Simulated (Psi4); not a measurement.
# C2H3F+ (SMILES [CH2][CH+]F): a chain of runs

We compute a geometry optimisation (UB97-3c/def2-mTZVP), then the harmonic vibrations of C2H3F+. 

The calculation is run with Psi4 1.11.

## 1. The structure to begin with

The species is C2H3F+ (6 atoms), meant as a doublet with charge +1. SMILES: `[CH2][CH+]F`. The coordinates come from a GFN2-xTB relaxation. This is one conformer, not always the lowest. The run starts from this shape.

Bond lengths: C1–C2 1.360 Å, C2–F3 1.280 Å, C1–H4 1.096 Å, C1–H5 1.089 Å, C2–H6 1.105 Å. Angles: C1–C2–F3 124.7°, C1–C2–H6 122.0°, F3–C2–H6 113.2°, C2–C1–H4 122.0°, C2–C1–H5 122.1°, H4–C1–H5 115.8°.

## 2. A structure relaxation at UB97-3c/def2-mTZVP (density fitting) (run 1)

Contents of c2h3f.xyz:

```xyz
6
C2H3F
C     -0.480680     0.249980    -0.453480
C      0.478630    -0.197740     0.400480
F      0.828510    -1.422560     0.525540
H     -1.306900    -0.389170    -0.783880
H     -0.513400     1.283180    -0.797340
H      0.993850     0.476310     1.108680
```

Contents of c2h3f.py:

```python
import psi4

psi4.set_memory(1600000000)
psi4.set_num_threads(1)
psi4.core.set_output_file('c2h3f.out', False)

with open('c2h3f.xyz') as f:
    atoms = ''.join(f.readlines()[2:])
molecule = psi4.geometry('1 2\n' + atoms + '')

options = {'reference': 'uks', 'geom_maxiter': 60}
psi4.set_options(options)

energy_value, wavefunction = psi4.optimize("b97-3c", molecule=molecule, return_wfn=True)
print(f'b97-3c energy: {energy_value:.10f} Eh')
molecule.save_xyz_file('final.xyz', False)
```

Run with:

```
$ python c2h3f.py
```

c2h3f.out:

```text
gradient() will perform analytic gradient computation.

   => Loading Basis Set <=

    Name: DEF2-MTZVP
    Role: ORBITAL
    Keyword: BASIS

   => B973C: Empirical Dispersion <=

        s6 =       1.000000
        s8 =       1.500000
        a1 =       0.370000
        a2 =       4.100000
        s9 =       1.000000

         ---------------------------------------------------------
                                   SCF
                              UKS Reference
                        1 Threads,   1525 MiB Core
         ---------------------------------------------------------

  ==> Geometry <==

    Molecular point group: c1
    Full point group: C1

    Geometry (in Angstrom), charge = 1, multiplicity = 2:

       Center              X                  Y                   Z               Mass
    ------------   -----------------  -----------------  -----------------  -----------------
         C           -0.804066410319     0.793600698486    -0.646261857085    12.000000000000
         C            0.155243589681     0.345880698486     0.207698142915    12.000000000000
         F            0.505123589681    -0.878939301514     0.332758142915    18.998403162730
         H           -1.630286410319     0.154450698486    -0.976661857085     1.007825032230
         H           -0.836786410319     1.826800698486    -0.990121857085     1.007825032230
         H            0.670463589681     1.019930698486     0.915898142915     1.007825032230

  Running in c1 symmetry.

  Rotational constants: A =      2.27193  B =      0.35040  C =      0.30649 [cm^-1]
  Rotational constants: A =  68110.71000  B =  10504.73669  C =   9188.26461 [MHz]
  Nuclear repulsion =   67.914506178827054

  Charge       = 1
  Multiplicity = 2
  Electrons    = 23
  Nalpha       = 12
  Nbeta        = 11

  ==> Algorithm <==

  SCF Algorithm Type is DF.
  DIIS enabled.
  MOM disabled.
  Fractional occupation disabled.
  Guess Type is SAD.
  Energy threshold   = 1.00e-08
  Density threshold  = 1.00e-08
  Integral threshold = 1.00e-12

  ==> Primary Basis <==

  Basis Set: DEF2-MTZVP
    Blend: DEF2-MTZVP
    Number of shells: 36
    Number of basis functions: 66
    Number of Cartesian functions: 69
    Spherical Harmonics?: true
    Max angular momentum: 2

  ==> DFT Potential <==

   => LibXC <=

    Version 7.1.2

   => Composite Functional: B973C <=

    Deriv               =              1
    GGA                 =           TRUE
    Meta                =          FALSE

    Exchange Hybrid     =          FALSE
    MP2 Hybrid          =          FALSE

   => Exchange-Correlation Functionals <=

   => LibXC Density Thresholds  <==

    XC_GGA_XC_B97_3C:  1.00E-14

   => Molecular Quadrature <=

    Radial Scheme          =       TREUTLER
    Pruning Scheme         =           NONE
    Nuclear Scheme         =       TREUTLER

    Blocking Scheme        =         OCTREE
    BS radius alpha        =              1
    Pruning alpha          =              1
    Radial Points          =             75
    Spherical Points       =            302
    Total Points           =         130938
    Total Blocks           =           1049
    Max Points             =            256
    Max Functions          =             65
    Weights Tolerance      =       1.00E-15

   => Loading Basis Set <=

    Name: (DEF2-MTZVP AUX)
    Role: JKFIT
    Keyword: DF_BASIS_SCF

  ==> Integral Setup <==

  DFHelper Memory: AOs need 0.011 GiB; user supplied 0.901 GiB.
  SCF_SUBTYPE=INCORE selected. In-core MEM_DF algorithm will be used.
  Using in-core AOs.

  ==> MemDFJK: Density-Fitted J/K Matrices <==

    J tasked:                   Yes
    K tasked:                    No
    wK tasked:                   No
    Memory [MiB]:               922
    Algorithm:                 Core
    Schwarz Cutoff:           1E-12
    Mask sparsity (%):       0.5510
    Fitting Condition:        1E-10

   => Auxiliary Basis Set <=

  Basis Set: (DEF2-MTZVP AUX)
    Blend: DEF2-UNIVERSAL-JKFIT
    Number of shells: 93
    Number of basis functions: 281
    Number of Cartesian functions: 331
    Spherical Harmonics?: true
    Max angular momentum: 4

  Cached 100.0% of DFT collocation blocks in 0.217 [GiB].

  Minimum eigenvalue in the overlap matrix is 9.6337002450E-04.
  Reciprocal condition number of the overlap matrix is 1.4521157592E-04.
    Using symmetric orthogonalization.

  ==> Pre-Iterations <==

  SCF Guess: Superposition of Atomic Densities via on-the-fly atomic UHF (no occupation information).

   -------------------------
    Irrep   Nso     Nmo
   -------------------------
     A         66      66
   -------------------------
    Total      66      66
   -------------------------

  ==> Iterations <==

                           Total Energy        Delta E     RMS |[F,P]|

   @DF-UKS iter SAD:  -177.31436605708907   -1.77314e+02   0.00000e+00
[... 5 lines left out ...]
   @DF-UKS iter   6:  -177.37976234355497   -3.34798e-04   1.06310e-04 ADIIS/DIIS
[... 5 lines left out ...]
   @DF-UKS iter  12:  -177.37979002897478   -2.47269e-12   8.48798e-09 DIIS
[... 13 lines left out ...]
   @S   Observed:                5.000000000E-01
[... 49 lines left out ...]
    DFT Exchange-Correlation Energy =     -21.9286257066600463
[... 28 lines left out ...]
 Dipole Z            :          0.9490606           -1.2990820           -0.3500213
[... 217 lines left out ...]
    Weights Tolerance      =       1.00E-15
[... 45 lines left out ...]
   @DF-UKS iter   4:  -177.38333944875217   -1.48070e-05   3.50705e-05 DIIS
[... 5 lines left out ...]
   @DF-UKS iter  10:  -177.38334146216317   -2.89901e-12   9.24119e-09 DIIS
[... 13 lines left out ...]
   @S   Observed:                5.000000000E-01
[... 15 lines left out ...]
    DFT Exchange-Correlation Energy =     -21.9265058712047001
[... 28 lines left out ...]
 Dipole Z            :          1.0119255           -1.3553870           -0.3434616
[... 175 lines left out ...]
    Weights Tolerance      =       1.00E-15
[... 36 lines left out ...]
   @DF-UKS iter   4:  -177.38477682714600   -7.43795e-06   3.38654e-05 DIIS
[... 5 lines left out ...]
   @DF-UKS iter  10:  -177.38477964900355   -1.47793e-12   5.65644e-09 DIIS
[... 13 lines left out ...]
   @S   Observed:                5.000000000E-01
[... 15 lines left out ...]
    DFT Exchange-Correlation Energy =     -21.9258459903416174
[... 28 lines left out ...]
 Dipole Z            :          1.0900440           -1.4543180           -0.3642740
[... 175 lines left out ...]
    Weights Tolerance      =       1.00E-15
[... 25 lines left out ...]
   @DF-UKS iter   4:  -177.38522050619198   -3.64584e-06   3.18006e-05 DIIS
[... 5 lines left out ...]
   @DF-UKS iter  10:  -177.38522218560391   -2.27374e-13   1.83227e-09 DIIS
[... 13 lines left out ...]
   @S   Observed:                5.000000000E-01
[... 15 lines left out ...]
    DFT Exchange-Correlation Energy =     -21.9240923118572226
[... 28 lines left out ...]
 Dipole Z            :          1.1383493           -1.5426609           -0.4043116
[... 175 lines left out ...]
    Weights Tolerance      =       1.00E-15
[... 25 lines left out ...]
   @DF-UKS iter   4:  -177.38536779589830   -1.66183e-06   1.79424e-05 DIIS
[... 5 lines left out ...]
   @DF-UKS iter  10:  -177.38536848850575   -7.67386e-13   3.18021e-09 DIIS
[... 13 lines left out ...]
   @S   Observed:                5.000000000E-01
[... 15 lines left out ...]
    DFT Exchange-Correlation Energy =     -21.9239711936788808
[... 28 lines left out ...]
 Dipole Z            :          1.1930134           -1.6254890           -0.4324756
[... 175 lines left out ...]
    Weights Tolerance      =       1.00E-15
[... 25 lines left out ...]
   @DF-UKS iter   4:  -177.38540032679074   -2.60925e-07   5.71616e-06 DIIS
[... 5 lines left out ...]
  Energy and wave function converged.
[... 14 lines left out ...]
    Final Occupation by Irrep:
[... 14 lines left out ...]
    Empirical Dispersion Energy =          -0.0203856934941904
[... 71 lines left out ...]
    Weights Tolerance      =       1.00E-15
[... 151 lines left out ...]
                           Total Energy        Delta E     RMS |[F,P]|
[... 6 lines left out ...]
   @DF-UKS iter   5:  -177.38540342785760   -7.21741e-10   1.10308e-06 DIIS
[... 13 lines left out ...]
   @S^2 Expected:                7.500000000E-01
[... 15 lines left out ...]
    Nuclear Repulsion Energy =             67.7929750764620138
[... 5 lines left out ...]
    Total Energy =                       -177.3854034301041338
[... 121 lines left out ...]
	Measures of convergence in internal coordinates in au.
[... 102 lines left out ...]
   @DF-UKS iter   1:  -177.38540391732192   -3.06149e-05   2.85097e-06 DIIS
[... 5 lines left out ...]
   @DF-UKS iter   7:  -177.38540394262435   -4.17799e-12   6.23180e-09 DIIS
[... 13 lines left out ...]
   @S   Observed:                5.000000000E-01
[... 49 lines left out ...]
    DFT Exchange-Correlation Energy =     -21.9255246449543613
    Empirical Dispersion Energy =          -0.0203887590202372
    VV10 Nonlocal Energy =                  0.0000000000000000
    Total Energy =                       -177.3854039426243503

  UHF NO Occupations:
  HONO-2 :   10  A 1.9997793
  HONO-1 :   11  A 1.9993166
  HONO-0 :   12  A 1.0000000
  LUNO+0 :   13  A 0.0006834
  LUNO+1 :   14  A 0.0002207
  LUNO+2 :   15  A 0.0001754
  LUNO+3 :   16  A 0.0001683

Computation Completed

Properties will be evaluated at   0.000000,   0.000000,   0.000000 [a0]

Properties computed using the SCF density matrix

 Multipole Moments:

 ------------------------------------------------------------------------------------
     Multipole            Electronic (a.u.)      Nuclear  (a.u.)        Total (a.u.)
 ------------------------------------------------------------------------------------

 L = 1.  Multiply by 2.5417464519 to convert [e a0] to [Debye]
 Dipole X            :          1.2350890           -1.6597059           -0.4246170
 Dipole Y            :         -2.3228959            3.5873072            1.2644113
 Dipole Z            :          1.1986042           -1.6390696           -0.4404654
 Magnitude           :                                                    1.4046513

 ------------------------------------------------------------------------------------

	total time  =          2 seconds =       0.03 minutes

         ------------------------------------------------------------
                                   SCF GRAD
         ------------------------------------------------------------

  ==> Geometry <==

    Molecular point group: c1
    Full point group: C1

    Geometry (in Angstrom), charge = 1, multiplicity = 2:

       Center              X                  Y                   Z               Mass
    ------------   -----------------  -----------------  -----------------  -----------------
         C           -0.760462080169     0.791222847537    -0.699169788848    12.000000000000
         C            0.242173048592     0.364250253276     0.185068337168    12.000000000000
         F            0.399935575304    -0.885554408242     0.396316044727    18.998403162730
         H           -1.396431355343     0.071605297197    -1.199209178507     1.007825032230
         H           -0.893819135718     1.849557166005    -0.877803209037     1.007825032230
         H            0.922285937954     1.014309832045     0.727418426374     1.007825032230

  Nuclear repulsion =   67.789692061638419

   => Molecular Quadrature <=

    Radial Scheme          =       TREUTLER
    Pruning Scheme         =           NONE
    Nuclear Scheme         =       TREUTLER

    Blocking Scheme        =         OCTREE
    BS radius alpha        =              1
    Pruning alpha          =              1
    Radial Points          =             75
    Spherical Points       =            302
    Total Points           =         130912
    Total Blocks           =           1046
    Max Points             =            256
    Max Functions          =             65
    Weights Tolerance      =       1.00E-15

  -Total Gradient:
     Atom            X                  Y                   Z
    ------   -----------------  -----------------  -----------------
       1        0.000066011233    -0.000072002559     0.000024070617
       2       -0.000018602838     0.000005314771     0.000007172361
       3        0.000020589295    -0.000028131661     0.000013533819
       4        0.000016361322    -0.000028452664     0.000028657501
       5        0.000007146586    -0.000028259167     0.000018310996
       6        0.000013993124    -0.000036886678     0.000009775770

	total time  =          1 seconds =       0.02 minutes

    			-----------------------------------------

    			 OPTKING 3.0: for geometry optimizations

    			        with contributions from

    			-----------------------------------------

	                            ===> Fragment 1 <==

	 Z (Atomic Numbers)          Masses                          Geom
	       6.000000            12.000000         -1.43706506  1.49519449 -1.32123942
	       6.000000            12.000000          0.45764074  0.68833322  0.34972847
	       9.000000            18.998403          0.75576871 -1.67345530  0.74892878
	       1.000000             1.007825         -2.63887281  0.13531440 -2.26617691
	       1.000000             1.007825         -1.68907337  3.49515650 -1.65880766
	       1.000000             1.007825          1.74286783  1.91676779  1.37462160

	 - Coordinate -           - BOHR/RAD -       - ANG/DEG -
	 R(1,2)           =         2.651993           1.403374
	 R(1,4)           =         2.046099           1.082749
	 R(1,5)           =         2.043847           1.081557
[... 11 lines of this table left out ...]
	 D(5,1,2,6)       =        -0.000168          -0.009642

	        --- Internal Coordinate Step in ANG or DEG, aJ/ANG or AJ/DEG ---
	-------------------------------------------------------------------------------
	           Coordinate      Previous         Force          Change          New
	           ----------      --------        ------          ------        ------
	               R(1,2)       1.40337        0.00041        0.00006       1.40343
	               R(1,4)       1.08275        0.00007        0.00001       1.08276
	               R(1,5)       1.08156       -0.00005       -0.00001       1.08155
[... 11 lines of this table left out ...]
	           D(5,1,2,6)      -0.00964        0.00000        0.01068       0.00104
	-------------------------------------------------------------------------------

	                                 ==> Convergence Check <==

	Measures of convergence in internal coordinates in au.

	Criteria marked as inactive (o), active & met (*), and active & unmet ( ).

	----------------------------------------------------------------------------------------------
	   Step    Total Energy     Delta E     Max Force     RMS Force      Max Disp      RMS Disp
	----------------------------------------------------------------------------------------------
	  Convergence Criteria     1.00e-06 *    3.00e-04 *             o    1.20e-03 *             o
	----------------------------------------------------------------------------------------------
	     8    -177.38540394   -5.13e-07 *    5.00e-05 *    1.48e-05 o    3.30e-04 *    1.19e-04 o  ~
	----------------------------------------------------------------------------------------------

Next Geometry in Ang
	Fragment 1 (Ang)

	    C  -0.7605517670   0.7912462062  -0.6991142159
	    C   0.2421945668   0.3642270593   0.1850667178
	    F   0.3999432467  -0.8855720059   0.3963653765
	    H  -1.3964053885   0.0716024899  -1.1992872910
	    H  -0.8938202157   1.8495715403  -0.8778045871
	    H   0.9223215484   1.0143156980   0.7273946316

    Final optimized geometry and variables:
    Molecular point group: c1
    Full point group: C1

    Geometry (in Angstrom), charge = 1, multiplicity = 2:

    C           -0.760462080169     0.791222847537    -0.699169788848
    C            0.242173048592     0.364250253276     0.185068337168
    F            0.399935575304    -0.885554408242     0.396316044727
    H           -1.396431355343     0.071605297197    -1.199209178507
    H           -0.893819135718     1.849557166005    -0.877803209037
    H            0.922285937954     1.014309832045     0.727418426374

[set-up sections that repeat, and orbital energies of the middle runs, are left out above]
```

Standard output:

```text
Some dependencies such as QCElemental have not yet finished migration to pydantic v2. If issues are encountered please downgrade pydantic or upgrade QCElemental as appropriate
	Change in internal coordinate of 5.32e-01 exceeds limit of 5.00e-01.
	Skipping Hessian update for step 1.
	Previous geometry is closer to target in internal coordinates, so using that one.

	Best geometry has RMS(Delta(q)) = 8.01e-07

	Unable to completely converge to displaced geometry.
	RMS(dx):  2.983e-06 	Max(dx):  5.993e-06 	RMS(dq):  3.968e-06
	Previous geometry is closer to target in internal coordinates, so using that one.

	Best geometry has RMS(Delta(q)) = 3.97e-06

Optimizer: Optimization complete!
b97-3c energy: -177.3854039426 Eh
```

It took 31 s on 1 thread of Intel Xeon 6975P-C (Granite Rapids), shared host; peak memory 0.47 GiB.

Step by step:

```tsv
step	energy from the first frame kept (eV)	largest force (eV/Å)
0	0.0000	2.5135
1	-0.0966	0.6694
2	-0.1358	0.4264
3	-0.1478	0.3131
4	-0.1518	0.1407
5	-0.1527	0.0297
6	-0.1527	0.0112
7	-0.1528	0.0052
```

After the run. Bond lengths: C1–C2 1.403 Å, C2–F3 1.277 Å, C1–H4 1.083 Å, C1–H5 1.082 Å, C2–H6 1.086 Å. Angles: C1–C2–F3 119.3°, C1–C2–H6 125.5°, F3–C2–H6 115.2°, C2–C1–H4 120.6°, C2–C1–H5 119.3°, H4–C1–H5 120.1°.

## 3. Vibrational wavenumbers at UB97-3c/def2-mTZVP (density fitting) (run 2)

Contents of input.inp:

```
memory 1.6 GB

molecule mol {
  1 2
  C     -0.437076     0.247602    -0.506388
  C      0.565559    -0.179370     0.377850
  F      0.723322    -1.429175     0.589098
  H     -1.073045    -0.472015    -1.006427
  H     -0.570433     1.305936    -0.685021
  H      1.245672     0.470689     0.920200
}

set reference uks
set t 400.0
set rotational_symmetry_number 1

e, wfn = freq("b97-3c", return_wfn=True)
print_variables()
```

Run with:

```
$ psi4 -n 1 input.inp input.out
```

input.out (excerpt; [...] marks lines left out):

```text
[...]
  Running in c1 symmetry.
[...]
  Nuclear repulsion =   67.789693355173711
[...]
  Multiplicity = 2
[...]
  Nalpha       = 12
  Nbeta        = 11
[...]
    Number of basis functions: 66
[...]
   @DF-UKS iter   1:  -177.25926563825843    3.08489e-02   7.63984e-03 DIIS/ADIIS
[...]
   @DF-UKS iter  12:  -177.38540297059626   -1.59162e-12   6.01162e-09 DIIS
[...]
   @S^2 Observed:                7.526762593E-01
[...]
  @DF-UKS Final Energy:  -177.38540297059626
   => Energetics <=
    Nuclear Repulsion Energy =             67.7953230507820734
    One-Electron Energy =                -370.1747342747328844
    Two-Electron Energy =                 146.9403936239342841
    DFT Exchange-Correlation Energy =     -21.9259838340884556
    Empirical Dispersion Energy =          -0.0204015364912939
    VV10 Nonlocal Energy =                  0.0000000000000000
    Total Energy =                       -177.3854029705962603
[...]
  -Total Gradient:
     Atom            X                  Y                   Z
    ------   -----------------  -----------------  -----------------
       1        0.000053538001     0.000111157105    -0.000168592790
       2        0.000321877294     0.000369823838     0.000466188653
       3       -0.000003376701    -0.000056960046    -0.000042462605
       4        0.000019791626    -0.000074642956     0.000067274649
       5        0.000089139027    -0.000208271773     0.000155526087
       6       -0.000375042130    -0.000328984073    -0.000375689624
[...]
  ==> Harmonic Vibrational Analysis <==
[...]
  Freq [cm^-1]                 369.4773            486.2885            848.5546
[...]
  IR activ [km/mol]             2.1671             13.0284             25.5463
[...]
  Freq [cm^-1]                 976.3398            998.1922           1234.5743
[...]
  IR activ [km/mol]            14.2109             12.1332             12.7180
[...]
  Freq [cm^-1]                1319.2672           1441.7319           1546.1024
[...]
  IR activ [km/mol]            90.1121             10.1207             80.1979
[...]
  Freq [cm^-1]                3112.9406           3141.2442           3232.8445
[...]
  IR activ [km/mol]            41.0477              7.8130             30.8190
[...]
  Total E_0, Enthalpy at 0 [K]                                                         -177.34278499 [Eh]
[...]
  Total H, Enthalpy at  400.00 [K]                                                     -177.33600336 [Eh]
[...]
```

The script printed:

```text
Warning: used thermodynamics relations inappropriate for low-frequency modes: ['369.4773' '486.2885']
```

It took 2.3 min on 1 thread of Intel Xeon 6975P-C (Granite Rapids), shared host; peak memory 0.46 GiB.

(Continued in part 2 of 2.)
